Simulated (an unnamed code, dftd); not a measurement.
System: C₄H₅, charge 0, doublet. C4H5 (SMILES [C]1=CCC1, doublet).
B3LYP-D3(BJ)/def2-TZVP minimum from the unnamed code:
```
C
H 1 1.0917
H 1 1.0917 2 110.51
C 1 1.5310 2 114.80 3 -131.78
C 4 1.3243 1 90.43 2 -115.15
H 4 1.0784 5 136.65 1 180.00
C 5 1.5102 4 98.96 6 180.00
H 7 1.0894 5 115.96 4 114.41
H 7 1.0894 8 109.91 5 -133.96
```
Charge 0, spin multiplicity 2.

Quantity: enthalpy of formation at 298 K (by atomisation, with harmonic B3LYP-D3(BJ) thermal terms and the atoms' measured values of the G2/97 table; no spin-orbit terms), in kJ/mol. Radicals and triplets start from unrestricted determinants; spin-orbit coupling is neglected. Cores are frozen in correlated methods. No relativity. Double hybrids freeze cores in their MP2 part. For partners of very few electrons the exact lower level stands in for a higher one. The UHF reference of C4H5 ([C]1=CCC1, doublet) is spin-contaminated (<S^2> up to 0.19 over the pure value in the sets run).

```json
[
 {"level": "r2SCAN-D3(BJ)/def2-TZVPD", "program": "unnamed code + dftd3", "enthalpy of formation at 298 K (kJ/mol)": "384.7"},
 {"level": "r2SCAN-D4/def2-TZVPD", "program": "unnamed code + dftd4", "enthalpy of formation at 298 K (kJ/mol)": "385.3"},
 {"level": "B3LYP-D3(BJ)/def2-TZVPD", "program": "unnamed code + dftd3", "enthalpy of formation at 298 K (kJ/mol)": "408.7"},
 {"level": "B3LYP-D4/def2-TZVPD", "program": "unnamed code + dftd4", "enthalpy of formation at 298 K (kJ/mol)": "412.1"},
 {"level": "wB97X-V/def2-TZVPD", "program": "unnamed code", "enthalpy of formation at 298 K (kJ/mol)": "412.5"},
 {"level": "B2PLYP-D3(BJ)/def2-TZVPD", "program": "unnamed code + dftd3", "enthalpy of formation at 298 K (kJ/mol)": "443.7"},
 {"level": "B2PLYP-D4/def2-TZVPD", "program": "unnamed code + dftd4", "enthalpy of formation at 298 K (kJ/mol)": "445.5"},
 {"level": "B2PLYP/def2-TZVPD", "program": "unnamed code", "enthalpy of formation at 298 K (kJ/mol)": "455.3"},
 {"level": "B2GP-PLYP-D3(BJ)/def2-TZVPD", "program": "unnamed code + dftd3", "enthalpy of formation at 298 K (kJ/mol)": "456.2"},
 {"level": "B2GP-PLYP-D4/def2-TZVPD", "program": "unnamed code + dftd4", "enthalpy of formation at 298 K (kJ/mol)": "459.0"},
 {"level": "MP2/cc-pVDZ", "program": "unnamed code", "enthalpy of formation at 298 K (kJ/mol)": "648.8"},
 {"level": "CCSDT(Q)/cc-pVDZ", "program": "unnamed code", "enthalpy of formation at 298 K (kJ/mol)": "687.1"}
]
```
